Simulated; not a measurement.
Input (B3LYP-D3(BJ)/def2-TZVP):

Input:
```yaml
crystal:
  periodic: [false, false, false]
  atoms:
    - {symbol: C, position_ang: [0.01015804, 0.11572505, -1.09620591]}
    - {symbol: Si, position_ang: [0.02364969, -0.09302908, 0.73528134]}
    - {symbol: H, position_ang: [-0.89750959, 0.24880281, -1.65782969]}
    - {symbol: H, position_ang: [0.90901183, 0.14404495, -1.68722976]}
    - {symbol: H, position_ang: [0.00535429, 1.21467860, 1.41148509]}
    - {symbol: H, position_ang: [-1.16613508, -0.83913781, 1.15530372]}
    - {symbol: H, position_ang: [1.23980490, -0.80362268, 1.13708638]}
basis:
  gaussian:
    orbitals: def2-TZVP
hamiltonian:
  xc: b3lyp
  dispersion: d3bj
magnetization: {spin_polarized: true, initial_magnetization: 1}
relax: {f_tol: 0.002, max_steps: 150}
```

Output:

```
Functional definition: B3LYP
integrals: 0.02 GiB planned
661 factors; their error is unknown
mean field: 0.30 GiB planned
mean field evaluation 1: about -8991.7212 eV, gradient 2.9e1 eV
mean field evaluation 2: about -8989.7689 eV, gradient 3.2e1 eV
mean field evaluation 4: about -8995.7483 eV, gradient 6.5e-1 eV
mean field evaluation 8: about -8995.7721 eV, gradient 1.6e-1 eV
mean field evaluation 16: about -8995.7722 eV, gradient 6.1e-6 eV
mean field -8995.77220103 eV, -330.5885308345 hartree, gradient 6.1e-6 eV, S^2 0.753719; 0 other end points of the search recorded, 0 dependent functions left out
the calculation of the forces begins
reference -8995.77243518 eV, -330.5885394393 hartree; 13, 12 occupied and 85, 86 virtual orbitals, 661 factors
relax step   1: F+E_penalty+E_count = -8995.94872982 eV  Δ(F+E_penalty+E_count) = +0.000e0 eV  max|allowed force component| = 4.177e-1 eV/Å  Δτ_max = 0.0000 Å  (27 SCF iters, accepted)
these checks for a lower state are left out or cut short: starts, cluster_reference, orbital_swaps, neighbouring_geometries, increment
integrals: 0.02 GiB planned
661 factors; their error is unknown
mean field: 0.30 GiB planned
mean field -8995.78308122 eV, -330.5889306740 hartree, gradient 5.5e-6 eV, S^2 0.753770; 0 other end points of the search recorded, 0 dependent functions left out
the calculation of the forces begins
reference -8995.78331564 eV, -330.5889392888 hartree; 13, 12 occupied and 85, 86 virtual orbitals, 661 factors
relax step   2: F+E_penalty+E_count = -8995.95912397 eV  Δ(F+E_penalty+E_count) = -1.039e-2 eV  max|allowed force component| = 1.153e-1 eV/Å  Δτ_max = 0.0167 Å  (32 SCF iters, accepted)
these checks for a lower state are left out or cut short: starts, cluster_reference, orbital_swaps, neighbouring_geometries, increment
integrals: 0.02 GiB planned
661 factors; their error is unknown
mean field: 0.30 GiB planned
mean field -8995.78396755 eV, -330.5889632460 hartree, gradient 5.5e-6 eV, S^2 0.753788; 0 other end points of the search recorded, 0 dependent functions left out
the calculation of the forces begins
reference -8995.78420216 eV, -330.5889718679 hartree; 13, 12 occupied and 85, 86 virtual orbitals, 661 factors
relax step   3: F+E_penalty+E_count = -8995.95994562 eV  Δ(F+E_penalty+E_count) = -8.216e-4 eV  max|allowed force component| = 2.197e-2 eV/Å  Δτ_max = 0.0056 Å  (33 SCF iters, accepted)
these checks for a lower state are left out or cut short: starts, cluster_reference, orbital_swaps, neighbouring_geometries, increment
integrals: 0.02 GiB planned
661 factors; their error is unknown
mean field: 0.30 GiB planned
mean field evaluation 32: about -8995.7626 eV, gradient 2.2e-1 eV
mean field -8995.78397505 eV, -330.5889635216 hartree, gradient 1.3e-5 eV, S^2 0.753785; 0 other end points of the search recorded, 0 dependent functions left out
the calculation of the forces begins
reference -8995.78420959 eV, -330.5889721408 hartree; 13, 12 occupied and 85, 86 virtual orbitals, 661 factors
relax step   4: F+E_penalty+E_count = -8995.95998573 eV  Δ(F+E_penalty+E_count) = -4.011e-5 eV  max|allowed force component| = 2.307e-2 eV/Å  Δτ_max = 0.0035 Å  (25 SCF iters, accepted)
these checks for a lower state are left out or cut short: starts, cluster_reference, orbital_swaps, neighbouring_geometries, increment
integrals: 0.02 GiB planned
661 factors; their error is unknown
mean field: 0.30 GiB planned
mean field -8995.78401405 eV, -330.5889649551 hartree, gradient 1.4e-5 eV, S^2 0.753786; 0 other end points of the search recorded, 0 dependent functions left out
the calculation of the forces begins
reference -8995.78424865 eV, -330.5889735765 hartree; 13, 12 occupied and 85, 86 virtual orbitals, 661 factors
relax step   5: F+E_penalty+E_count = -8995.96000299 eV  Δ(F+E_penalty+E_count) = -1.726e-5 eV  max|allowed force component| = 1.242e-3 eV/Å  Δτ_max = 0.0014 Å  (24 SCF iters, accepted)
integrals: 0.02 GiB planned
661 factors; their error is unknown
mean field: 0.30 GiB planned
mean field -8995.78401405 eV, -330.5889649551 hartree, gradient 1.4e-5 eV, S^2 0.753786; 1 other end points of the search recorded, 0 dependent functions left out
the calculation of the forces begins
reference -8995.78424865 eV, -330.5889735765 hartree; 13, 12 occupied and 85, 86 virtual orbitals, 661 factors
Total energy: -8995.96023759 eV, -330.5954410507 hartree
Atom 0 at     0.009583     0.115437    -1.103741 Å, force    -0.000133    -0.000046     0.000218 eV/Å
Atom 1 at     0.023904    -0.092783     0.726471 Å, force    -0.000249    -0.001242    -0.000296 eV/Å
Atom 2 at    -0.905704     0.250105    -1.668927 Å, force    -0.000183    -0.000138    -0.000090 eV/Å
Atom 3 at     0.916477     0.150921    -1.696373 Å, force     0.000267     0.000416     0.000005 eV/Å
Atom 4 at     0.006817     1.224123     1.418551 Å, force     0.000215     0.000576     0.000048 eV/Å
Atom 5 at    -1.173831    -0.846630     1.169741 Å, force     0.000000     0.000340     0.000001 eV/Å
Atom 6 at     1.247088    -0.813712     1.152169 Å, force     0.000084     0.000094     0.000113 eV/Å
Dipole moment:    -0.000834     0.022647    -0.137105 e Å
```
